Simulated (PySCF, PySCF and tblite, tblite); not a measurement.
# C₆H₁₁+: a path driven as a shift of bonds, and NMR exchange, part 2 of 2

PySCF and tblite. Atoms count from 0. The steps go on from the part before.

## Step 11: Shieldings, end: PBE0/pcSseg-1

Job settings and geometry (Å):

```
{"job": {"kind": "nmr", "xc": "PBE0", "basis": "pcSseg-1", "pop": false}, "charge": 1, "multiplicity": 1}
C      2.157295    -0.084672    -0.215178
C      0.654114     0.065263    -0.382249
C     -0.190765    -1.086146    -0.498888
C     -1.505923    -0.851857     0.027801
C     -1.568522     0.647541     0.349667
C     -0.098291     1.038442     0.541267
H      2.567199    -0.812826    -0.909817
H      2.376356    -0.413284     0.798457
H      2.653604     0.867981    -0.375036
H      0.492166     0.428525    -1.430540
H      0.127128    -2.025097    -0.932930
H     -2.330474    -1.257389    -0.565773
H     -1.535699    -1.448375     0.958856
H     -1.998947     1.179382    -0.500374
H     -2.176408     0.865549     1.223185
H      0.094460     2.080304     0.300917
H      0.223617     0.864996     1.569298
```

The program printed:

```text
coarse grid: 13336 points
cycle   1  E = -234.5489287385  dE =  9.809e-01  |g| = 3.909e-01  |ddm| = 3.490e+00
cycle   2  E = -234.5260683610  dE =  2.286e-02  |g| = 5.022e-01  |ddm| = 9.491e-01
cycle   3  E = -234.5906287728  dE = -6.456e-02  |g| = 5.274e-02  |ddm| = 4.535e-01
cycle   4  E = -234.5912015527  dE = -5.728e-04  |g| = 2.469e-02  |ddm| = 6.142e-02
cycle   5  E = -234.5913480900  dE = -1.465e-04  |g| = 4.563e-03  |ddm| = 2.156e-02
cycle   6  E = -234.5913527312  dE = -4.641e-06  |g| = 1.445e-03  |ddm| = 5.684e-03
final grid: 126344 points
cycle   7  E = -234.6272402158  dE = -4.257e-05  |g| = 6.980e-03  |ddm| = 3.356e-02
cycle   8  E = -234.6272371371  dE =  3.079e-06  |g| = 7.924e-03  |ddm| = 1.214e-02
cycle   9  E = -234.6272529700  dE = -1.583e-05  |g| = 4.196e-04  |ddm| = 6.550e-03
cycle  10  E = -234.6272530039  dE = -3.390e-08  |g| = 1.726e-04  |ddm| = 5.030e-04
cycle  11  E = -234.6272530110  dE = -7.082e-09  |g| = 3.333e-05  |ddm| = 1.570e-04
cycle  12  E = -234.6272530113  dE = -2.452e-10  |g| = 9.669e-06  |ddm| = 4.061e-05
converged SCF energy = -234.6272530113

GIAO shielding tensors (ppm)
atom      isotropic    diamagn.    paramagn.     s11        s22        s33       span
  0 C      166.184     243.218     -77.033    145.707    164.422    188.424     42.717
  1 C       93.209     256.947    -163.737     54.413     95.606    129.609     75.196
  2 C     -151.457     260.725    -412.183   -361.661   -221.210    128.500    490.161
  3 C      117.628     255.308    -137.680     82.854    123.507    146.523     63.670
  4 C      157.040     249.300     -92.260    124.329    171.175    175.616     51.287
  5 C      149.423     248.359     -98.935    111.201    162.293    174.775     63.574
  6 H       29.151      27.444       1.708     24.654     26.699     36.100     11.446
  7 H       29.815      28.231       1.584     25.528     27.862     36.056     10.527
  8 H       29.103      27.220       1.882     24.498     27.605     35.205     10.707
  9 H       27.958      30.413      -2.455     22.471     28.233     33.170     10.699
 10 H       18.296      31.463     -13.167      6.951     22.620     25.317     18.365
 11 H       26.738      27.485      -0.747     22.602     25.385     32.228      9.626
 12 H       27.584      28.134      -0.550     22.608     26.064     34.079     11.470
 13 H       29.159      29.848      -0.689     24.219     27.356     35.903     11.684
 14 H       28.474      28.772      -0.299     23.953     26.258     35.210     11.257
 15 H       28.392      30.122      -1.730     23.893     27.206     34.076     10.183
 16 H       29.362      31.188      -1.827     24.508     28.889     34.688     10.180
```

Wall time 13 s (1 thread of Arm Neoverse V2, shared host); peak memory 0.75 GiB.

This run: HOMO -14.22 eV, LUMO -8.74 eV.

## Step 12: Kinetics and line shapes

Job settings and geometry (Å):

```
{"job": {"smiles": "C[C+]1CCCC1", "charge": 1, "mult": 1, "motion": "shift", "what": "1,2-shift in a cation", "atoms": [9, 2, 1], "drives": [{"terms": [["d", [9, 2], 1], ["d", [9, 1], -1]], "neg": true, "n": 14}], "study": "path", "level": {"kind": "nmr", "xc": "PBE0", "basis": "pcSseg-1"}, "fields": [80, 250, 360], "first": 3, "seed": 935, "refine": {"xc": "PBE0", "basis": "def2-SVP"}, "kind": "path"}, "charge": 1, "multiplicity": 1}
C      2.173634     0.049856    -0.193608
C      0.731310     0.039188    -0.090813
C     -0.130282    -0.977431    -0.669660
C     -1.501620    -0.789231    -0.008941
C     -1.526433     0.707629     0.310720
C     -0.059317     1.024785     0.626087
H      2.523805    -0.371169    -1.137134
H      2.571125    -0.626551     0.574972
H      2.610781     1.029834    -0.012335
H     -0.208419    -0.720819    -1.739038
H      0.277560    -1.990189    -0.649997
H     -2.322394    -1.093687    -0.651844
H     -1.551087    -1.380009     0.906365
H     -1.845106     1.279241    -0.561590
H     -2.193779     0.948075     1.133272
H      0.246816     2.058041     0.442851
H      0.140381     0.867151     1.697525
```

The program printed:

```text
stationary points (kcal/mol above the start)
  n  kind          group   xTB      DFT    lowest mode
  0  minimum      C1       0.00     0.00      83.3
  1  saddle       C1      16.79    12.04    -525.3
  2  minimum      C1      15.65    13.79     141.2

GFN2-xTB energies: T/K, barrier G, reaction G (kcal/mol), k forward, k back (1/s)
 150.00    15.84    15.41   2.64e-11    7.5e+11
 200.00    15.91    15.44   1.73e-05   1.29e+12
 250.00    15.98    15.46     0.0558   1.82e+12
 298.15    16.06    15.47       10.5   2.31e+12
 350.00    16.15    15.48        603   2.79e+12
 400.00    16.24    15.48   1.12e+04    3.2e+12
 500.00    16.43    15.46   6.83e+05    3.9e+12

PBE0/pcSseg-1 + D3(BJ) energies: T/K, barrier G, reaction G (kcal/mol), k forward, k back (1/s)
 150.00    11.09    13.56   0.000219   1.24e+16
 200.00    11.16    13.59       2.68   1.88e+15
 250.00    11.23    13.61        789    6.2e+14
 298.15    11.31    13.62   3.18e+04   3.06e+14
 350.00    11.40    13.63   5.56e+05   1.79e+14
 400.00    11.49    13.63    4.4e+06   1.22e+14
 500.00    11.69    13.61   8.13e+07    7.2e+13
```

Barriers by level (kcal/mol; entropies in cal/(mol K)). Zero-point and thermal terms come from xTB in every row. ΔG‡ leaves symmetry out; the rate counts one path; effective ΔG‡, where given, is the barrier that would give that rate by Eyring's equation alone:

```csv
level,ΔE‡,with zero-point,ΔH‡,ΔS‡,ΔG‡ (298 K),ΔE of reaction,k at 298 K (1/s),effective ΔG‡
GFN2-xTB,16.79,15.68,15.35,-2.4,16.06,15.65,10,16.06
PBE0/pcSseg-1 + D3(BJ),12.04,10.94,10.60,-2.4,11.31,13.80,–,–
```

Where the barrier is not positive, the rates in the log have no meaning.

## Step 13: Summary of results

The summary covers parts 1 to 2.

| quantity | value |
| --- | --- |
| barrier (GFN2-xTB) | ΔE‡ 16.8 kcal/mol |
| xTB's saddle at PBE0/pcSseg-1 + D3(BJ) | 12.0 kcal/mol from the start, 10.9 with zero-point energy |
| stages that failed or stayed incomplete | 1 |

**Reading.** On the xTB geometries PBE0/pcSseg-1 + D3(BJ) finds no proper saddle: the saddle lies below the end, so these points are not stationary on its surface. No rate or coalescence follows from it. The DFT refinement failed, so xTB geometries stand.
